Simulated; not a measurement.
Born–Oppenheimer molecular dynamics of C5H10S (16 atoms, charge 0, multiplicity 1). It goes on from the last frame of an earlier run, with new velocities.

These are results of UKS PBE-D4/STO-3G, not measurements.

```
ensemble        : NVT, Nosé–Hoover chain
time step       : 0.5 fs
steps asked     : 202
set temperature : 500 K
thermostat      : time constant 50 fs, chain length 5
seed            : 70570
```

First frame:

```xyz
16
Properties=species:S:1:pos:R:3
C 0.963 -2.121 0.014
C -0.238 -1.129 0.189
C 0.060 0.423 0.367
C 0.767 0.955 -1.032
C -1.169 1.299 0.672
S -1.622 2.103 2.020
H 1.547 -2.126 -0.925
H 0.370 -3.071 -0.029
H 1.573 -2.081 0.951
H -0.906 -1.129 -0.710
H -0.853 -1.486 1.053
H 0.811 0.563 1.151
H 0.896 2.127 -0.820
H 1.714 0.386 -1.272
H -0.134 0.984 -1.757
H -1.762 1.439 -0.352
```

Question: What does the run give?

Answer: All steps were run.

```json
{
 "steps done": "202",
 "time covered": "101 fs",
 "mean temperature over the second half": "480 K",
 "spread of the potential energy over the second half": "8.7 meV per atom",
 "mean potential energy of the second half above the start": "-14.8 meV per atom"
}
```

The conserved energy stayed within 0.41 meV per atom of its start (net change -0.21 meV per atom), so the integration is sound. A run of 0.1 ps of so small a system gives no equilibrium averages. Limits of this set-up: minimal basis.

Question: What happens to the structure?

Answer: The same pairs are bonded in the first frame and the last. Pairs count as bonded within 1.25 times the sum of covalent radii (0.12 Å more for H–H). Another seed would give other details.

Question: How do temperature and energy run in time?

Answer: 
```json
{"time (fs)": "0.0", "T (K)": "500", "potential energy less start (eV)": "0.000", "conserved less start (meV/atom)": "0.00"}
{"time (fs)": "3.0", "T (K)": "533", "potential energy less start (eV)": "-0.062", "conserved less start (meV/atom)": "-0.16"}
{"time (fs)": "6.0", "T (K)": "553", "potential energy less start (eV)": "-0.100", "conserved less start (meV/atom)": "-0.18"}
{"time (fs)": "9.0", "T (K)": "516", "potential energy less start (eV)": "-0.031", "conserved less start (meV/atom)": "-0.02"}
{"time (fs)": "12.0", "T (K)": "638", "potential energy less start (eV)": "-0.256", "conserved less start (meV/atom)": "-0.17"}
{"time (fs)": "15.0", "T (K)": "570", "potential energy less start (eV)": "-0.132", "conserved less start (meV/atom)": "0.02"}
{"time (fs)": "18.0", "T (K)": "541", "potential energy less start (eV)": "-0.088", "conserved less start (meV/atom)": "-0.15"}
{"time (fs)": "21.0", "T (K)": "403", "potential energy less start (eV)": "0.160", "conserved less start (meV/atom)": "0.01"}
{"time (fs)": "24.0", "T (K)": "533", "potential energy less start (eV)": "-0.083", "conserved less start (meV/atom)": "-0.19"}
{"time (fs)": "27.0", "T (K)": "611", "potential energy less start (eV)": "-0.228", "conserved less start (meV/atom)": "-0.21"}
{"time (fs)": "30.0", "T (K)": "505", "potential energy less start (eV)": "-0.040", "conserved less start (meV/atom)": "-0.02"}
{"time (fs)": "33.0", "T (K)": "547", "potential energy less start (eV)": "-0.126", "conserved less start (meV/atom)": "-0.21"}
{"time (fs)": "36.0", "T (K)": "482", "potential energy less start (eV)": "-0.011", "conserved less start (meV/atom)": "-0.01"}
{"time (fs)": "39.0", "T (K)": "516", "potential energy less start (eV)": "-0.083", "conserved less start (meV/atom)": "-0.16"}
{"time (fs)": "42.0", "T (K)": "475", "potential energy less start (eV)": "-0.014", "conserved less start (meV/atom)": "-0.03"}
{"time (fs)": "45.0", "T (K)": "548", "potential energy less start (eV)": "-0.156", "conserved less start (meV/atom)": "-0.10"}
{"time (fs)": "48.0", "T (K)": "612", "potential energy less start (eV)": "-0.285", "conserved less start (meV/atom)": "-0.28"}
{"time (fs)": "51.0", "T (K)": "398", "potential energy less start (eV)": "0.096", "conserved less start (meV/atom)": "0.07"}
{"time (fs)": "54.0", "T (K)": "540", "potential energy less start (eV)": "-0.177", "conserved less start (meV/atom)": "-0.29"}
{"time (fs)": "57.0", "T (K)": "555", "potential energy less start (eV)": "-0.214", "conserved less start (meV/atom)": "-0.10"}
{"time (fs)": "60.0", "T (K)": "573", "potential energy less start (eV)": "-0.263", "conserved less start (meV/atom)": "-0.13"}
{"time (fs)": "63.0", "T (K)": "590", "potential energy less start (eV)": "-0.314", "conserved less start (meV/atom)": "-0.20"}
{"time (fs)": "66.0", "T (K)": "504", "potential energy less start (eV)": "-0.177", "conserved less start (meV/atom)": "-0.03"}
{"time (fs)": "69.0", "T (K)": "564", "potential energy less start (eV)": "-0.315", "conserved less start (meV/atom)": "-0.36"}
{"time (fs)": "72.0", "T (K)": "369", "potential energy less start (eV)": "0.023", "conserved less start (meV/atom)": "0.03"}
{"time (fs)": "75.0", "T (K)": "546", "potential energy less start (eV)": "-0.328", "conserved less start (meV/atom)": "-0.29"}
{"time (fs)": "78.0", "T (K)": "580", "potential energy less start (eV)": "-0.419", "conserved less start (meV/atom)": "-0.26"}
{"time (fs)": "81.0", "T (K)": "419", "potential energy less start (eV)": "-0.162", "conserved less start (meV/atom)": "-0.06"}
{"time (fs)": "84.0", "T (K)": "419", "potential energy less start (eV)": "-0.193", "conserved less start (meV/atom)": "-0.28"}
{"time (fs)": "87.0", "T (K)": "342", "potential energy less start (eV)": "-0.077", "conserved less start (meV/atom)": "-0.02"}
{"time (fs)": "90.0", "T (K)": "492", "potential energy less start (eV)": "-0.389", "conserved less start (meV/atom)": "-0.33"}
{"time (fs)": "93.0", "T (K)": "389", "potential energy less start (eV)": "-0.231", "conserved less start (meV/atom)": "-0.12"}
{"time (fs)": "96.0", "T (K)": "441", "potential energy less start (eV)": "-0.365", "conserved less start (meV/atom)": "-0.27"}
{"time (fs)": "99.0", "T (K)": "468", "potential energy less start (eV)": "-0.449", "conserved less start (meV/atom)": "-0.38"}
```

The run took 19 min on 1 thread of Arm Neoverse V1, on a shared host, peak memory 0.13 GiB.
